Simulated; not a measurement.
input.yaml

```yaml
crystal:
  periodic: [false, false, false]
  atoms:
    - { symbol: C, position_ang: [-0.1633, 0.3658, -1.827] }
    - { symbol: O, position_ang: [0.0101, -0.6263, -0.8417] }
    - { symbol: H, position_ang: [0.7292, 0.359, -2.4462] }
    - { symbol: H, position_ang: [-0.2822, 1.3567, -1.3811] }
    - { symbol: H, position_ang: [-1.029, 0.1503, -2.4529] }
    - { symbol: H, position_ang: [-0.7906, -0.6681, -0.2881] }
    - { symbol: O, position_ang: [1.1946, -0.1581, 1.5101] }
    - { symbol: C, position_ang: [0.081, -0.1585, 2.1902] }
    - { symbol: O, position_ang: [-1.02, -0.3159, 1.7348] }
    - { symbol: H, position_ang: [0.9995, -0.3264, 0.5421] }
    - { symbol: H, position_ang: [0.2707, 0.0215, 3.2598] }
basis:
  gaussian: { orbitals: STO-3G }
hamiltonian:
  xc: pbe0
  dispersion: d4
relax:
  f_tol: 0.02
  max_steps: 40
scf:
  lower_state_search: "off"
output:
  orbitals: {}
```

Run as:

```bash
$ dft run input.yaml --threads 1 --pin off --max-ram 2048MiB --backend cpu --events-out ev --progress --plain --runs-dir out
```

Hardware: 1 thread of Arm Neoverse V2, on a shared host.

Task: Roughly how long does this run take, and how much memory?

Result: 16 s, with a peak of 0.096 GiB, for 11 ionic steps.
